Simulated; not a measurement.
Input file for the program: U-CCSD(T)/cc-pVTZ on CH5N (SMILES CN), a point of a bond scan (R = 2.559 Å).

Input:
```yaml
crystal:
  periodic: [false, false, false]
  atoms:
    - {symbol: C, position_ang: [-0.70005941, 0.06748855, 0.07138632]}
    - {symbol: N, position_ang: [1.81438824, -0.13622195, -0.35961190]}
    - {symbol: H, position_ang: [-1.23298531, -0.63141399, -0.57539667]}
    - {symbol: H, position_ang: [-1.03026206, 1.07211150, -0.19787553]}
    - {symbol: H, position_ang: [-1.01405252, -0.12459213, 1.10674035]}
    - {symbol: H, position_ang: [2.14386305, -1.06565769, -0.12832402]}
    - {symbol: H, position_ang: [2.33165942, 0.51243415, 0.22139956]}
basis:
  gaussian:
    orbitals: cc-pVTZ
correlation: {method: ccsd_t, electrons: outside_noble_gas}
scf: {omitted_lower_state_checks: [cluster_reference]}
magnetization: {spin_polarized: true, initial_magnetization: 0}
```

Question: What total energy does the run end on?

Answer: -95.5505 hartree (reference determinant -95.1462, T1 diagnostic 0.031). Its determinant has ⟨S²⟩ = 0.93, a mixture of spin states.

Question: How many basis functions does it have, and what does it roughly cost on one machine?

Answer: 130 functions; about 23 core-seconds (a rough figure).
